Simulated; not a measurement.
Ideal-gas functions of C$_{3}$H$_{2}$F$_{2}$S, SMILES `FC1=CC(F)S1` at 800 K and 1 bar, from a frequency run at PBE0-D4/def2-TZVP.

Molar mass 108.11 g/mol, point group C1 (symmetry number 1), electronic degeneracy 1, moments of inertia 84.816, 220.691, 287.575 u Å². Harmonic wavenumbers (cm⁻¹, unscaled): 148, 303, 381, 477, 548, 594, 738, 759, 781, 1001, 1078, 1153, 1254, 1265, 1360, 1724, 3109, 3265.

Use S(trans) = R[1.5 ln M + 2.5 ln T − 1.1517]; rotational temperatures θ = 24.2544 K / I; S(rot) = R[ln(√π/σ · √(T³/θAθBθC)) + 1.5]; for each mode x = 1.438777 ν̃/T, S = R[x/(eˣ − 1) − ln(1 − e⁻ˣ)] and H = RT x/(eˣ − 1); 1 cm⁻¹ = 0.0119627 kJ/mol; R = 8.31446 J/(mol·K).

Question: By hand: the entropy, in J/(mol·K).

Answer: Translation 187.8. Rotation: θ = 0.286, 0.1099, 0.0843 K, giving 125.3. Vibration, mode by mode: 19.34, 13.46, 11.62, 9.84, 8.76, 8.15, 6.55, 6.34, 6.14, 4.47, 4.00, 3.60, 3.12, 3.07, 2.68, 1.60, 0.21, 0.16, in all 113.1. Electronic 0.0. Sum 426.2 J/(mol·K).

Question: By hand: H − E and G − E in kJ/mol, counted from the electronic energy.

Answer: Zero-point energy ½ × 19938 × 0.0119627 = 119.3; thermal vibration 49.4; translation, rotation and pV give 4 RT = 26.6. H − E = 195.3 kJ/mol, and G − E = 195.3 − 800 × 426.2/1000 = -145.7 kJ/mol.

Vibration gives 27 % of the entropy, 19.3 J/(mol·K) of it from the mode under 150 cm⁻¹: soft modes count most, and the harmonic formula is weakest for them. The sum counts one conformer and one mirror image; others add a mixing term.

Wall times of runs on this molecule (8 atoms): PBE0-D4/def2-TZVP relaxation, 16 s; PBE0-D4/def2-TZVP vibrational analysis, 64 s. They ran on 4 threads of Intel Xeon 6975P-C. The hosts were shared with other jobs. The program was a development build.
